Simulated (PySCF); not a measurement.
Species: C5H8N (doublet state).
Geometry (GFN2-xTB, Å), atoms numbered from 1 in this order:
```xyz
14
C5H8N angstrom
C     -1.7758   -1.1284    0.5112
C     -1.2480    0.1940    0.1057
N     -1.5865    1.2229    1.1152
C      0.2013    0.1443   -0.0470
C      1.3944    0.0627   -0.1302
C      2.8322   -0.0154   -0.2712
H     -2.6834   -1.5171    0.0918
H     -1.3531   -1.6217    1.3668
H     -1.6968    0.5237   -0.8394
H     -2.5860    1.2146    1.2923
H     -1.1069    1.0245    1.9875
H      3.0962   -0.1160   -1.3238
H      3.2166   -0.8771    0.2746
H      3.2952    0.8883    0.1243
```

The hyperfine couplings belong to this conformer and change with its torsions.

As a line formula: `[CH2][C@@H](N)C#CC` [radical].

Level of theory: UKS B3LYP, pcH-1 on C H N, non-relativistic, mean-field spin-orbit, GIAO in PySCF 2.14.0. One conformer (not necessarily the lowest) at the GFN2-xTB geometry, without solvent, vibrations or thermal averaging. The geometry wasn't refined by DFT: couplings that depend on bond lengths, twists or pyramidal angles can differ widely from those at the functional's own minimum. Stability of the SCF solution: not tested.

(1) Match the computed a_iso(13C) values +89.4, -30.8, +27.5, +3.9, -0.9 MHz with the sites C1; C2; C4; C5; C6.

Answers

(1) 
```json
{"site": "C1", "a_iso (MHz)": "+89.4", "ρ(0) (bohr⁻³)": "+0.0795", "position": "largest spin population", "distance from C1 (Å)": "0.00", "spin population": "+1.03", "largest |T| (MHz)": "158.2"}
{"site": "C2", "a_iso (MHz)": "-30.8", "ρ(0) (bohr⁻³)": "-0.0274", "position": "1 bond from C1", "distance from C1 (Å)": "1.48", "spin population": "-0.07", "largest |T| (MHz)": "2.4"}
{"site": "C4", "a_iso (MHz)": "+27.5", "ρ(0) (bohr⁻³)": "+0.0245", "position": "2 bonds from C1", "distance from C1 (Å)": "2.42", "spin population": "0.00", "largest |T| (MHz)": "4.4"}
{"site": "C5", "a_iso (MHz)": "+3.9", "ρ(0) (bohr⁻³)": "+0.0035", "position": "3 bonds from C1", "distance from C1 (Å)": "3.45", "spin population": "+0.03", "largest |T| (MHz)": "5.0"}
{"site": "C6", "a_iso (MHz)": "-0.9", "ρ(0) (bohr⁻³)": "-0.0008", "position": "4 bonds from C1", "distance from C1 (Å)": "4.80", "spin population": "0.00", "largest |T| (MHz)": "0.4"}
```

ρ(0) is the spin density at the nucleus and T the dipolar tensor; entries for several nuclei are means. The largest Mulliken spin populations are on C1 (+1.03), N3 (+0.10) and C2 (-0.07). No atom but C1 exceeds +0.15. The positive populations add up to 1.16 and the negative ones to -0.16, together 2S = 1. The angles at C1 add up to 359.0°, so it is planar; its axial dipolar tensor and the negative couplings of its protons fit spin in a p orbital normal to that plane.

Class means assume fast exchange of nuclei equivalent by connectivity; if that motion is slow, each nucleus keeps its own coupling.

The PySCF run behind this (14 atoms in its input) needed 36 s on one thread of Arm Neoverse V1, with a peak memory of 0.87 GiB. The host was shared, so the time is rough.
